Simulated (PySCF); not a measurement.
Compound: β–propiolactone, C₃H₄O₂.
Bonds: O1–C2 (double), C2–C3, C3–C4, C4–O5, C2–O5. Hydrogens: H6, H7 on C3; H8, H9 on C4.

Method used: PBE0-D3(BJ)/def2-TZVP geometry optimisation, gas phase (PySCF 2.14.0).

Problem. Give the optimised bond lengths and angles.

Solution. 
```
        bond  length (bohr)   order
       O1=C2          2.236  double
       C2–C3          2.870  single
       C3–C4          2.882  single
       C4–O5          2.750  single
       C2–O5          2.579  single
C3–H6, C3–H7          2.058  single
C4–H8, C4–H9          2.059  single
```

Bonds in one row agree within 0.02 bohr and their mean is given. Orders are formal, as drawn. A selection of angles:
```
   angle  degrees
O1–C2–C3    138.0
O1–C2–O5    127.8
C3–C2–O5     94.2
C2–C3–C4     83.5
C2–C3–H6    113.9
C4–C3–H6    116.7
H6–C3–H7    110.0
C3–C4–O5     90.4
C3–C4–H8    116.3
O5–C4–H8    110.6
H8–C4–H9    110.9
C2–O5–C4     91.9
```

Dihedral angles: O1–C2–C3–C4 180° (antiperiplanar); C2–C3–C4–O5 0° (synperiplanar); C3–C4–O5–C2 0° (synperiplanar); O1–C2–O5–C4 180° (antiperiplanar).

The 5 heavy atoms lie in one plane (0.000 Å rms). The 4-membered ring C2–C3–C4–O5 has internal angles of 83.5° to 94.2°; it is planar, 0.00 Å rms from its mean plane, widest ring torsion 0°. O5 (ester single-bonded oxygen) is bent (angle 91.9°). The C–O distances run from 1.183 Å (O1=C2, drawn double) to 1.455 Å (C4–O5, drawn single), a spread of 0.272 Å.

Point group: Cs (tolerance 0.08 Å). No PBE0-D3(BJ)/def2-TZVP frequencies stand behind this structure, so it isn't proved a minimum.

Run time: the PBE0-D3(BJ)/def2-TZVP geometry optimisation behind this (9 atoms in its input) took 1.9 min of wall time on one thread of Intel Xeon Platinum 8259CL, with a peak memory of 0.77 GiB. The host was shared with other jobs, which can slow a run.
